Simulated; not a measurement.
Ideal-gas functions of CH4O3 (`OC(O)O`) at 600 K and 1 bar, from a frequency run at PBE0-D4/def2-TZVP.

Molar mass 64.04 g/mol, point group C1 (symmetry number 1), electronic degeneracy 1, moments of inertia 49.334, 52.19, 90.907 u Å². Harmonic wavenumbers (cm⁻¹, unscaled): 220, 299, 345, 512, 553, 660, 1005, 1066, 1112, 1236, 1296, 1358, 1414, 1471, 3028, 3810, 3858, 3862.

Use S(trans) = R[1.5 ln M + 2.5 ln T − 1.1517]; rotational temperatures θ = 24.2544 K / I; S(rot) = R[ln(√π/σ · √(T³/θAθBθC)) + 1.5]; for each mode x = 1.438777 ν̃/T, S = R[x/(eˣ − 1) − ln(1 − e⁻ˣ)] and H = RT x/(eˣ − 1); 1 cm⁻¹ = 0.0119627 kJ/mol; R = 8.31446 J/(mol·K).

Task: By hand: the entropy, in J/(mol·K).

Result: Translation 175.3. Rotation: θ = 0.4916, 0.4647, 0.2668 K, giving 108.6. Vibration, mode by mode: 13.73, 11.26, 10.12, 7.11, 6.55, 5.31, 2.76, 2.46, 2.25, 1.78, 1.59, 1.41, 1.27, 1.14, 0.05, 0.01, 0.01, 0.01, in all 68.8. Electronic 0.0. Sum 352.7 J/(mol·K).

Task: By hand: H − E and G − E in kJ/mol, counted from the electronic energy.

Result: Zero-point energy ½ × 27105 × 0.0119627 = 162.1; thermal vibration 24.0; translation, rotation and pV give 4 RT = 20.0. H − E = 206.1 kJ/mol, and G − E = 206.1 − 600 × 352.7/1000 = -5.5 kJ/mol.

Vibration gives 20 % of the entropy. The sum counts one conformer and one mirror image; others add a mixing term.

Wall-clock times of runs on this molecule (8 atoms): PBE0-D4/def2-TZVP relaxation, 13 s; PBE0-D4/def2-TZVP vibrational analysis, 61 s. They ran on 2 threads of Arm Neoverse V2. The hosts were shared, and the program was a development build.
